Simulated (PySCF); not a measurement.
System: zinc-blende CdS (metastable phase). Method: G0W0@Hartree–Fock in PySCF (GTH pseudopotentials, Gaussian basis, analytic continuation).

The same calculation (at the measured cell, 24.617 Å³/atom) with different numerical settings; throughout: k mesh 2×2×2:

```json
[
 {"run": "1", "basis": "DZ", "gap over the k-points evaluated (eV)": "3.294"},
 {"run": "2", "basis": "TZ", "gap over the k-points evaluated (eV)": "3.471"},
 {"run": "3", "basis": "QZ", "gap over the k-points evaluated (eV)": "3.554"}
]
```

In the column gap over the k-points evaluated (eV) the first row differs from the last by -0.260 and the next to last by -0.083.

The last row is no converged limit: other settings stay fixed.

Spin–orbit coupling is not included.
